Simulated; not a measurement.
Input for the program: R-B3LYP/def2-TZVPPD on H2S (SMILES S) with ghost functions, monomers drawn apart or pushed together. Files ending in .json are basis or fitting sets from the Basis Set Exchange.

Input:
```yaml
crystal:
  periodic: [false, false, false]
  atoms:
    - {symbol: S, position_ang: [1.77943497, -0.62371665, 5.64601641]}
    - {symbol: H, position_ang: [0.52567860, -0.63914297, 6.12584583]}
    - {symbol: H, position_ang: [1.35728067, -0.42620760, 4.38499792]}
basis:
  gaussian:
    orbitals: def2-TZVPPD.json
    ghost_atoms:
      - {symbol: C, position_ang: [-0.51234001, 0.75207879, 0.16926741]}
      - {symbol: C, position_ang: [-0.53787904, -0.43811175, 0.04183468]}
      - {symbol: H, position_ang: [-0.48873917, 1.80894133, 0.28203755]}
      - {symbol: H, position_ang: [-0.55901637, -1.49513684, -0.06996272]}
hamiltonian:
  xc: {name: B3LYP}
scf: {lower_state_search: off}
```

Program output:

```
WARN dft: RAYON_NUM_THREADS=2 ignored (pool sized by the plan → 2); use --threads N
Functional definition: B3LYP
these checks for a lower state are left out or cut short: stability, starts, cluster_reference, orbital_swaps, neighbouring_geometries, increment
integrals: 0.07 GiB planned
878 factors; their error is unknown
mean field: 0.66 GiB planned
mean field evaluation 1: about -10868.4324 eV, gradient 1.4e1 eV
mean field evaluation 2: about -10868.5317 eV, gradient 1.4e1 eV
mean field evaluation 4: about -10868.9706 eV, gradient 4.5e-1 eV
mean field evaluation 8: about -10868.9897 eV, gradient 1.9e-3 eV
mean field -10868.98965667 eV, -399.4280026170 hartree, gradient 3.7e-6 eV, S^2 0.000000; 0 other end points of the search recorded, 0 dependent functions left out
reference -10868.98987227 eV, -399.4280105399 hartree; 9, 9 occupied and 184, 184 virtual orbitals, 878 factors
Total energy: -10868.98987227 eV, -399.4280105399 hartree
Checks for a lower state left out: stability, starts, cluster_reference, orbital_swaps, neighbouring_geometries, increment
```

The run converged.

Cost: about 1.7 core-seconds (a rough figure).
